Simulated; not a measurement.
Consider the atomization: `CCCCS` → 4 C• + 10 H• + S•.

Gas-phase electronic energies from the program, PBE0-D4/def2-TZVP geometries. CCSD(T)/CBS adds triple-zeta CCSD(T) − MP2 to the extrapolated MP2 energy (def2 sets, frozen cores). This one scheme is used for every species, atoms too. DFT in def2-TZVPP. Open shells (•) are unrestricted, without spin–orbit coupling. Spin–orbit coupling would lower the free atoms: a little for C, S. One conformer a species, not always the lowest.

`CCCCS`:

```xyz
15

C     0.076   -1.781   -1.256
C    -0.485   -0.903   -0.151
C     0.342    0.353    0.076
C    -0.225    1.232    1.173
S     0.761    2.707    1.536
H     0.110   -1.244   -2.208
H    -0.530   -2.678   -1.402
H     1.096   -2.102   -1.024
H    -1.516   -0.621   -0.393
H    -0.537   -1.474    0.783
H     0.396    0.929   -0.856
H     1.373    0.085    0.328
H    -0.255    0.689    2.122
H    -1.251    1.532    0.948
H     0.644    3.277    0.325
```

```tsv
level	ΔE (eV)
r2SCAN0	58.49
HF/def2-TZVPP	44.34
```

Question: What does CCSD(T)/CBS give? (An estimate is asked.)

Answer: Computed: +58.94 eV. The listed levels differ from it by -0.45, -14.60 eV.

Question: What do rigid-rotor, harmonic-oscillator terms from PBE0-D4/def2-TZVP frequencies (298.15 K, 1 bar) make of the CCSD(T)/CBS value? (Estimate.)

Answer: Computed: ΔZPE = -3.59 eV, ΔH = +56.09 eV, ΔS = 1601 J/(mol·K), ΔG = +51.14 eV. Open shells count their whole term as degenerate.

Largest T1 diagnostic among the species: 0.010.

From r2SCAN to r2SCAN0 (25 % exact exchange), in def2-TZVPP and without D4, ΔE moves by −0.48 eV: exact exchange takes away binding that semilocal exchange gives to molecules. At CCSD(T), def2-SVP lies −2.45 eV from the extrapolated value and def2-TZVPP −1.28 eV: correlation converges slowly with the basis, and small sets miss more of it in the bonded molecule than in its fragments.

For atomizations the MP2-based limit and the directly extrapolated one differ by several kJ/mol either way, and by 10 to 25 for some Ge, Se and Sn compounds, so smaller differences from it don't rank the levels.

Wall times of runs on species here (15 atoms): PBE0-D4/def2-TZVPP single point, 4.6 s; CCSD(T)/def2-SVP single point, 12 s; PBE0-D4/def2-TZVP relaxation, 26 s; PBE0-D4/def2-TZVP vibrational analysis, 4.7 min; CCSD(T)/def2-TZVPP single point, 18 min. They ran on 4 threads of Arm Neoverse V1. The hosts were shared, so the times are rough. The program was a development build.
